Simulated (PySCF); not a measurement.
Gas-phase reaction: 3 C₃H₇ (n-propyl) → C₄H₆ (cyclic) + 5 CH₃

Method: PySCF energies plus ideal-gas RRHO corrections (1 bar). 'Table' is the NASA 1993 thermochemical table (part measured, part estimated). † marks an energy on the PBE0/def2-TZVP geometry and frequencies; other levels use their own. CCSD(T) freezes the core. Open shells (unrestricted): C₃H₇ (n-propyl) (multiplicity 2), CH₃ (multiplicity 2); the rest are closed-shell singlets. No R ln 2 is added for the mirror-image form of C₃H₇ (n-propyl). CCSD(T) isn't extrapolated to the basis-set limit. The harmonic model lacks anharmonicity and excited electronic states, which grow with temperature; levels with a mode under 35 cm⁻¹ are left out. Internal rotation in C₃H₇ (n-propyl) is treated as a harmonic vibration of one conformer, which makes the entropy rough. The table's entry may be an old estimate for C₃H₇ (n-propyl), C₄H₆ (cyclic) (not checked at source).

ΔH° and ΔS° at 298 K: table 590 kJ, 363 J/K; CCSD(T)/def2-SVP† 592 kJ, 370 J/K; PBE/def2-SVP 637 kJ, 377 J/K; PBE/def2-TZVP† 598 kJ, 370 J/K; PBE0/def2-QZVP† 599 kJ, 370 J/K.

Problem. With the heat capacities included, give log10 K at 500, 1200, 1800, 2000, 2500 K for each.

Solution. 
| T (K) | table | CCSD(T)/def2-SVP† | PBE/def2-SVP | PBE/def2-TZVP† | PBE0/def2-QZVP† |
|---|---|---|---|---|---|
| 500 | -42.4 | -42.3 | -46.6 | -43.0 | -43.1 |
| 1200 | -6.1 | -6.2 | -7.8 | -6.4 | -6.5 |
| 1800 | 2.3 | 2.1 | 1.2 | 1.9 | 1.9 |
| 2000 | 4.0 | 3.7 | 2.9 | 3.6 | 3.5 |
| 2500 | 7.0 | 6.5 | 5.9 | 6.4 | 6.4 |
Ten kJ in ΔG° is worth 1.04 decades in K at 500 K and 0.21 at 2500 K. Holding ΔH° and ΔS° at their 298 K values would give 6.7 (table), 7.0 (CCSD(T)/def2-SVP†), 6.4 (PBE/def2-SVP) at 2500 K.
